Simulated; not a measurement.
Saddle point of C₂H₅Cl₂ (charge -1), singlet ([C₂H₅Cl ([CH3][CH2][Cl]) + Cl]⁻ → [HCl₂ ([Cl][H][Cl]) + C₂H₄ ([CH2][CH2])]⁻; bonds formed: Cl1–H4, H4–Cl5; bonds broken: Cl1–C2, C3–H4), PBE0-D4/def2-TZVPD structure:

```xyz
9
angstrom
Cl -1.4449 -0.2893 -2.0705
C -0.4223 -0.9401 -0.0000
C 0.3975 -0.0419 0.6555
H 0.5308 1.2301 -0.0343
Cl 0.9017 2.6385 -0.4466
H -0.0053 -1.7378 -0.5972
H -1.4440 -1.0915 0.3165
H 1.4706 -0.2107 0.6263
H 0.0159 0.4428 1.5501
```

Energies are electronic, without zero-point energy. Barriers and step energies count from the start structure reached by relaxing down the imaginary mode; all methods use the PBE0-D4 structures, on which another method's saddle can fall below an end. Program: an electronic-structure code. Basis: def2-TZVPPD, with def2-QZVPPD for the basis limit. Cores are frozen in the correlated methods. B3LYP uses VWN-RPA correlation. Extrapolation: Hartree–Fock as exp(−7.88 √X), correlation as X^−2.97.

```
      method  barrier (kJ/mol)  step energy (kJ/mol)
       SPW92             113.7                  22.5
      PBE-D4             117.7                  12.7
     BLYP-D4                 ?                   1.5
   r2SCAN-D4             132.3                  18.9
      B97M-V             148.8                  25.4
     PBE0-D4             150.7                  27.4
    B3LYP-D4             139.8                  13.8
  r2SCAN0-D4             158.4                  30.2
    BHLYP-D4             177.3                  30.9
CAM-B3LYP-D4                 ?                  23.2
     wB97X-V             181.7                  36.8
     wB97M-V             172.3                  30.2
      B2PLYP             155.6                  18.0
    PBE-QIDH                 ?                  36.9
  RPA on PBE             164.2                  23.7
          HF             227.4                  40.9
         MP2             171.9                  28.0
        CCSD             189.4                  30.7
     CCSD(T)             174.0                  25.7
```

(1) Fill in the withheld barriers. (An estimate is asked for; the value comes from the calculation.)

No T1 diagnostic of these runs exceeds 0.016.

Answers

(1) Computed: CAM-B3LYP-D4 163.5; BLYP-D4 112.1; PBE-QIDH 176.0 kJ/mol. Each is the energy of the saddle less that of the start structure, by the same method.

For comparison, the barrier by CCSD(T) at an estimated basis limit (MP2 extrapolated from triple and quadruple zeta, plus CCSD(T) − MP2 in triple zeta) is 174.7 kJ/mol.

Labels in which every atom is bracketed show which atoms are joined, not bond orders.

For scale, one of the runs: CCSD(T)/def2-TZVPPD, 261 basis functions (an equivalent command: `dft run in.yaml --threads 4`). Hardware: 4 CPU threads, shared host. Wall time 120 s; peak host memory 6 GiB.
